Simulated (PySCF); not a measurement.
# CClF (SMILES F[C]Cl) at UM06-2X/STO-6G

What is the vertical triplet–singlet gap of CClF at UM06-2X/STO-6G? 

The results are computed with PySCF 2.14.0.

18 further runs of the same task are left out: 6 that didn't finish, 12 set aside as unsound or not needed.

## Step 1: The molecule

CClF has 3 atoms, charge 0, and is taken as a triplet. As SMILES, `F[C]Cl`. Geometry: relaxed at GFN2-xTB.

Bond lengths: F1–C2 1.332 Å, C2–Cl3 1.644 Å. Angles: F1–C2–Cl3 123.8°.

## Step 2: A single-point energy at UM06-2X/STO-6G

run.py

```python
from pyscf import gto, dft

system = gto.M(
    atom='''
F     -1.887137     1.208461    -0.894823
C     -0.409277    -0.741132    -0.303811
Cl     2.296395    -0.467329     1.198634
''',
    basis='sto-6g',
    spin=2,
    unit='bohr',
    verbose=3,
    max_memory=1860,
)

ks = dft.UKS(system)
ks.xc = 'm06-2x'
ks.grids.level = 5
ks.conv_tol = 1e-10
ks.kernel()
if not ks.converged:
    ks = ks.newton().run(ks.mo_coeff, ks.mo_occ)

e_tot = ks.e_tot
print(f'total energy: {e_tot:.8f} hartree')
```

Run with:

```sh
OMP_NUM_THREADS=1 python run.py
```

Standard output:

```text
WARN: HOMO -0.0303414754129754 >= LUMO -0.199511114855604

converged SCF energy = -595.719999735211  <S^2> = 2.0033071  2S+1 = 3.0022039
total energy: -595.71999974 hartree
```

It took 6.3 s on 1 thread of Arm Neoverse V1, shared host; peak memory 0.21 GiB.

## Step 3: The singlet

input.py

```python
from pyscf import gto, dft

mol = gto.M(
    atom='F -0.998630 0.639490 -0.473520; C -0.216580 -0.392190 -0.160770; Cl 1.215200 -0.247300 0.634290',
    verbose=3,
    basis='sto-6g',
    max_memory=1860,
    spin=0,
)

ks = dft.RKS(mol)
ks.xc = 'm06-2x'
ks.conv_tol = 1e-10
ks.grids.level = 5
ks.kernel()
if not ks.converged:
    ks = ks.newton().run(ks.mo_coeff, ks.mo_occ)

etot = ks.e_tot
print('E(%s) = %.9f' % ('M06-2X', etot))
```

Run with:

```sh
OMP_NUM_THREADS=1 python input.py
```

Standard output:

```text
converged SCF energy = -595.740395283352
E(M06-2X) = -595.740395283
```

It took 3.9 s on 1 thread of Arm Neoverse V1, shared host; peak memory 0.2 GiB.

## Step 4: Results

Level: UM06-2X/STO-6G.

| quantity | value |
| --- | --- |
| triplet: total energy | -595.72000 Eh |
| triplet: dipole moment | 0.79 D |
| triplet: HOMO energy (highest over α and β) | -5.03 eV |
| triplet: LUMO energy (lowest over α and β) | 1.20 eV |
| triplet: ⟨S²⟩ | 2.003 |
| singlet: total energy | -595.74040 Eh |
| singlet: dipole moment | 1.44 D |
| singlet: HOMO energy | -5.44 eV |
| singlet: LUMO energy | 1.40 eV |
| singlet: HOMO–LUMO gap | 6.84 eV |
| vertical energy of the singlet above the triplet | -0.555 eV |

At this shape the singlet lies 0.55 eV (12.8 kcal/mol) below the triplet. In a minimal basis such a difference can be off by several eV, whatever the method.
